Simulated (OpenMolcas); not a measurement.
# NO2 (nitrogen dioxide): a chain of runs

Wanted: the energy (doublet NO2, ROHF/ANO-RCC-MB), then the energy (doublet NO2, CASSCF(11,9)/ANO-RCC-VDZP), then the energy (doublet NO2, CASPT2(11,9)/ANO-RCC-VDZP), then the energy (quartet NO2, CASPT2(11,9)/ANO-RCC-VDZP) of NO2. 

Program for the calculation: OpenMolcas 26.06.

**1. Starting point**

NO2: 3 atoms, total charge 0, spin state doublet. As SMILES, `[O]N=O`. The coordinates come from a PBE0-D4/def2-TZVP relaxation.

Bond lengths: O1–N2 1.183 Å, N2–O3 1.183 Å. Angles: O1–N2–O3 134.8°.

**2. A single-point energy at ROHF/ANO-RCC-MB (DKH2) (run 1)**

step1.input reads:

```
* NO2 Hartree-Fock

&GATEWAY
 Coord
 3
 bohr
 O      0.39638895    -2.04504271     0.00117163
 N     -0.50166559    -0.01721540    -0.27569214
 O      0.10523885     2.06225812     0.27452051
 Basis
 ANO-RCC-MB
 Group
 NoSym

&SEWARD

&SCF
 UHF
 Spin
 2
 PrOrbitals
 1 1

&RASSCF
 FileOrb
 $Project.UnaOrb
 Spin
 2
 Nactel
 1 0 0
 Inactive
 11
 Ras2
 1
 OutOrbitals
 Canonical
 OrbListing
 Nothing
```

Started as:

```sh
$ export MOLCAS_MEM=1860
$ pymolcas step1.input > step1.log
```

The log of the run:

```text
--- Start Module: gateway ---
[...]
--- Stop Module: gateway /rc=_RC_ALL_IS_WELL_ ---
[...]
      Basis functions           15
[...]
--- Start Module: scf ---
[...]
       Convergence after  12 Iterations
[...]
::    Total SCF energy                               -203.9058819913
[...]
      Total spin, S                                     0.5050235614
[...]
--- Stop Module: scf /rc=_RC_ALL_IS_WELL_ ---
[...]
--- Start Module: rasscf ---
[...]
      Number of active orbitals                  1
[...]
      Spin quantum number                      0.5
[...]
      Active orbitals                            1
[...]
      Number of CSFs                             1
[...]
      Number of root(s) required                 1
[...]
      Convergence after 10 iterations
[...]
      printout of CI-coefficients larger than  0.05 for root  1
      energy=    -203.902546
      conf/sym  1     Coeff  Weight
             1  u   1.00000 1.00000
      Natural orbitals and occupation numbers for root  1
      sym 1:   1.000000
      ************************************************************************************************************************
      *                                                    Final results                                                     *
[...]
::    RASSCF root number  1 Total energy:   -203.90254644
[...]
      Total electronic charge=   23.000000
      Total            charge=   -0.000000
[...]
      Dipole Moment (debye):
      Origin of the operator (angstrom)=    0.0115    0.0004    0.0063
                   X= -5.0359E-01               Y= -1.7296E-02               Z= -2.7676E-01           Total=  5.7489E-01
      Quadrupole Moment (debye*angstrom):
[...]
--- Stop Module: rasscf /rc=_RC_ALL_IS_WELL_ ---
[...]
```

Run time: 4.2 s. Hardware: 1 thread of Intel Xeon Platinum 8259CL at 2.50GHz (Skylake/Cascade Lake), shared host; peak memory 0.38 GiB.

**3. A single-point energy at CASSCF(11,9)/ANO-RCC-VDZP (DKH2) (run 2)**

step2.inp reads:

```
&GATEWAY
 Coord
 3
 bohr
 O      0.39638895    -2.04504271     0.00117163
 N     -0.50166559    -0.01721540    -0.27569214
 O      0.10523885     2.06225812     0.27452051
 Basis=ANO-RCC-MB
 Group=NoSym

&SEWARD

&RASSCF
 FileOrb=$CurrDir/step1.RasOrb
 Spin=2
 Nactel=11 0 0
 Inactive=6
 Ras2=9
 OrbListing=Nothing
>>> COPY $Project.RunFile RUNFIL1
>>> COPY $Project.RasOrb INPORB

&GATEWAY
 Coord
 3
 bohr
 O      0.39638895    -2.04504271     0.00117163
 N     -0.50166559    -0.01721540    -0.27569214
 O      0.10523885     2.06225812     0.27452051
 Basis=ANO-RCC-VDZP
 Group=NoSym

&SEWARD
>>> COPY $Project.RunFile RUNFIL2

&EXPBAS

&RASSCF
 FileOrb=$Project.ExpOrb
 Spin=2
 Nactel=11 0 0
 Inactive=6
 Ras2=9
 OrbListing=Nothing
 OrbAppear=Compact
```

Started as:

```sh
$ export MOLCAS_MEM=1860
$ pymolcas step2.inp > step2.log
```

The log of the run:

```text
--- Start Module: gateway ---
[...]
--- Stop Module: gateway /rc=_RC_ALL_IS_WELL_ ---
[...]
      Basis functions           15
[...]
      Number of active orbitals                  9
[...]
      Spin quantum number                      0.5
[...]
      Active orbitals                            9
[...]
      Number of CSFs                          6048
[...]
      Number of root(s) required                 1
[...]
      Convergence after 12 iterations
[...]
      printout of CI-coefficients larger than  0.05 for root  1
      energy=    -204.075776
      conf/sym  111111111     Coeff  Weight
             1  22222u000   0.94057 0.88466
            86  22220u200   0.14656 0.02148
           105  222ud2u00  -0.11757 0.01382
           326  20222u200   0.08928 0.00797
           385  222uu2d00  -0.13501 0.01823
           414  22u2uudd0   0.05277 0.00278
[...]
      Natural orbitals and occupation numbers for root  1
      sym 1:   1.983164   1.964336   1.969402   1.946636   1.899704   1.040834   0.135426   0.038906   0.021593
      ************************************************************************************************************************
      *                                                    Final results                                                     *
[...]
::    RASSCF root number  1 Total energy:   -204.07577617
[...]
      Basis functions           42
[...]
--- Start Module: expbas ---
[...]
--- Stop Module: expbas /rc=_RC_ALL_IS_WELL_ ---
--- Start Module: rasscf ---
[...]
      Convergence after 11 iterations
[...]
      Natural orbitals and occupation numbers for root  1
      sym 1:   1.981668   1.970337   1.970091   1.960166   1.927602   1.028987   0.101540   0.037815   0.021793
      ************************************************************************************************************************
      *                                                    Final results                                                     *
[...]
::    RASSCF root number  1 Total energy:   -204.39800418
[...]
      Total electronic charge=   23.000000
      Total            charge=   -0.000000
[...]
      Dipole Moment (debye):
      Origin of the operator (angstrom)=    0.0115    0.0004    0.0063
                   X= -2.0470E-01               Y= -7.0408E-03               Z= -1.1250E-01           Total=  2.3368E-01
      Quadrupole Moment (debye*angstrom):
[...]
--- Stop Module: rasscf /rc=_RC_ALL_IS_WELL_ ---
[...]
```

Wall time 10 s (1 thread of Intel Xeon Platinum 8259CL at 2.50GHz (Skylake/Cascade Lake), shared host); peak memory 0.38 GiB.

**4. A single-point energy at CASPT2(11,9)/ANO-RCC-VDZP (DKH2, ipea shift 0.25 Eh, pt2 variant SS) (run 3)**

step3.inp reads:

```
>>> EXPORT MOLCAS_PRINT=2

&GATEWAY
  Coord
  3
  bohr
  O      0.39638895    -2.04504271     0.00117163
  N     -0.50166559    -0.01721540    -0.27569214
  O      0.10523885     2.06225812     0.27452051
  Basis = ANO-RCC-VDZP
  Group = NoSym

&SEWARD

&RASSCF
  FileOrb = $CurrDir/step2.RasOrb
  Spin = 2
  Nactel = 11 0 0
  Inactive = 6
  Ras2 = 9
  OrbListing = Nothing
  OrbAppear = Compact

&CASPT2
  Imaginary = 0.2
```

Started as:

```sh
$ export MOLCAS_MEM=1860
$ pymolcas step3.inp > step3.log
```

The log of the run:

```text
--- Start Module: gateway ---
[...]
--- Stop Module: gateway /rc=_RC_ALL_IS_WELL_ ---
[...]
      Basis functions           42
[...]
--- Start Module: rasscf ---
[...]
      Number of active orbitals                  9
[...]
      Spin quantum number                      0.5
[...]
      Active orbitals                            9
[...]
      Number of CSFs                          6048
[...]
      Number of root(s) required                 1
[...]
      Convergence after  7 iterations
[...]
      printout of CI-coefficients larger than  0.05 for root  1
      energy=    -204.398004
      conf/sym  111111111     Coeff  Weight
             1  22222u000  -0.95214 0.90658
            86  22220u200  -0.12192 0.01487
           105  222ud2u00   0.09837 0.00968
           326  20222u200  -0.08152 0.00664
           371  02222u020  -0.05050 0.00255
           385  222uu2d00   0.11594 0.01344
[...]
      Natural orbitals and occupation numbers for root  1
      sym 1:   1.981668   1.970337   1.970091   1.960169   1.927604   1.028985   0.101539   0.037814   0.021793
      ************************************************************************************************************************
      *                                                    Final results                                                     *
[...]
::    RASSCF root number  1 Total energy:   -204.39800418
[...]
      Total electronic charge=   23.000000
      Total            charge=   -0.000000
[...]
      Dipole Moment (debye):
      Origin of the operator (angstrom)=    0.0115    0.0004    0.0063
                   X= -2.0476E-01               Y= -7.0447E-03               Z= -1.1253E-01           Total=  2.3376E-01
      Quadrupole Moment (debye*angstrom):
[...]
--- Stop Module: rasscf /rc=_RC_ALL_IS_WELL_ ---
[...]
--- Start Module: caspt2 ---
[...]
      E2 (Variational):          -0.3821087591
      Total energy:            -204.7801129351
[...]
      Reference weight:           0.90258
[...]
::    CASPT2 Root  1     Total energy:   -204.78011294
[...]
--- Stop Module: caspt2 /rc=_RC_ALL_IS_WELL_ ---
[...]
```

Wall time 9 s (1 thread of Intel Xeon Platinum 8259CL at 2.50GHz (Skylake/Cascade Lake), shared host); peak memory 0.38 GiB.

**5. The quartet: the energy at CASPT2(11,9)/ANO-RCC-VDZP (DKH2, ipea shift 0.25 Eh, pt2 variant SS) (run 4)**

step4.input reads:

```
* NO2 CASPT2

&gateway
  coord
  3
  angstrom
  O        0.209760      -1.082190       0.000620
  N       -0.265470      -0.009110      -0.145890
  O        0.055690       1.091300       0.145270
  basis = ANO-RCC-VDZP
  group = NoSym

&seward

&rasscf
  fileorb = $CurrDir/step2.RasOrb
  spin = 4
  nactel = 11 0 0
  inactive = 6
  ras2 = 9
  orblisting = Nothing
  orbappear = Compact

&caspt2
  imaginary = 0.2
```

Started as:

```sh
$ export MOLCAS_MEM=1860
$ pymolcas step4.input > step4.log
```

The log of the run:

```text
--- Start Module: gateway ---
[...]
--- Stop Module: gateway /rc=_RC_ALL_IS_WELL_ ---
[...]
      Basis functions           42
[...]
--- Start Module: rasscf ---
[...]
      Number of active orbitals                  9
[...]
      Spin quantum number                      1.5
[...]
      Active orbitals                            9
[...]
      Number of CSFs                          3780
[...]
      Number of root(s) required                 1
[...]
      Convergence after 15 iterations
[...]
      printout of CI-coefficients larger than  0.05 for root  1
      energy=    -204.210579
      conf/sym  111111111     Coeff  Weight
             1  2222uuu00  -0.97106 0.94295
           211  2u2u22u00  -0.12052 0.01452
           217  2u2u2uud0   0.05966 0.00356
           259  2uu222u00  -0.06254 0.00391
           541  0222uuu20  -0.05125 0.00263
      Natural orbitals and occupation numbers for root  1
      sym 1:   1.984483   1.962017   1.975134   1.968961   1.030474   1.019924   1.006172   0.034729   0.018107
      ************************************************************************************************************************
      *                                                    Final results                                                     *
[...]
::    RASSCF root number  1 Total energy:   -204.21057863
[...]
      Total electronic charge=   23.000000
      Total            charge=   -0.000000
[...]
      Dipole Moment (debye):
      Origin of the operator (angstrom)=    0.0115    0.0004    0.0063
                   X= -5.4202E-02               Y= -1.8701E-03               Z= -2.9788E-02           Total=  6.1876E-02
      Quadrupole Moment (debye*angstrom):
[...]
--- Stop Module: rasscf /rc=_RC_ALL_IS_WELL_ ---
[...]
--- Start Module: caspt2 ---
[...]
      E2 (Variational):          -0.3926514738
      Total energy:            -204.6032301079
[...]
      Reference weight:           0.89698
[...]
::    CASPT2 Root  1     Total energy:   -204.60323011
[...]
--- Stop Module: caspt2 /rc=_RC_ALL_IS_WELL_ ---
[...]
```

It took 9.6 s on 1 thread of Intel Xeon Platinum 8259CL at 2.50GHz (Skylake/Cascade Lake), shared host; peak memory 0.38 GiB.

**6. The series**

```tsv
run	level	active rule	inactive	partner	energy (Eh)	dipole moment (D) of the reference	wall time
1	ROHF/ANO-RCC-MB (DKH2)	–	–	base	-203.902546	0.57	4.2 s
2	CASSCF(11,9)/ANO-RCC-VDZP (DKH2)	frontier window	6	base	-204.398004	0.23	10 s
3	CASPT2(11,9)/ANO-RCC-VDZP (DKH2, ipea shift 0.25 Eh, pt2 variant SS)	frontier window	6	base	-204.780113	0.23	9 s
4	CASPT2(11,9)/ANO-RCC-VDZP (DKH2, ipea shift 0.25 Eh, pt2 variant SS)	frontier window	6	other spin	-204.603230	0.06	9.6 s
```

**7. Summary of results**

| quantity | value |
| --- | --- |
| quartet: total energy | -204.60323 Eh |
| quartet: dipole moment (CASSCF density) | 0.06 D |

In run 1 the basis is minimal, so the values are rough. All runs together took 33 s, the longest 10 s.
